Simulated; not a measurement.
A run for the program: R-PBE0/def2-TZVPPD on COS (SMILES O=C=S). Files ending in .json are basis or fitting sets from the Basis Set Exchange.

Input:
```yaml
crystal:
  periodic: [false, false, false]
  atoms:
    - {symbol: O, position_ang: [-1.40005089, 0.36636928, 3.55270380]}
    - {symbol: C, position_ang: [-0.32455317, -0.02037519, 3.72205428]}
    - {symbol: S, position_ang: [1.12899620, -0.54315228, 3.95159367]}
basis:
  gaussian:
    orbitals: def2-TZVPPD.json
hamiltonian:
  xc: {name: PBE0}
scf: {lower_state_search: off}
```

The log:

```
WARN dft: RAYON_NUM_THREADS=2 ignored (pool sized by the plan → 2); use --threads N
Functional definition: PBE0
these checks for a lower state are left out or cut short: stability, starts, cluster_reference, orbital_swaps, neighbouring_geometries, increment
integrals: 0.04 GiB planned
714 factors; their error is unknown
mean field: 0.39 GiB planned
mean field evaluation 1: about -13910.6572 eV, gradient 4.4e1 eV
mean field evaluation 2: about -13895.3996 eV, gradient 9.5e1 eV
mean field evaluation 4: about -13914.0616 eV, gradient 7.0e0 eV
mean field evaluation 8: about -13914.2186 eV, gradient 1.7e-1 eV
mean field evaluation 16: about -13914.2187 eV, gradient 2.4e-6 eV
mean field -13914.21866455 eV, -511.3381045261 hartree, gradient 2.4e-6 eV, S^2 0.000000; 0 other end points of the search recorded, 0 dependent functions left out
reference -13914.21870160 eV, -511.3381058876 hartree; 15, 15 occupied and 113, 113 virtual orbitals, 714 factors
Total energy: -13914.21870160 eV, -511.3381058876 hartree
Checks for a lower state left out: stability, starts, cluster_reference, orbital_swaps, neighbouring_geometries, increment
```

The run converged.

Cost: about 0.9 core-seconds (a rough figure).
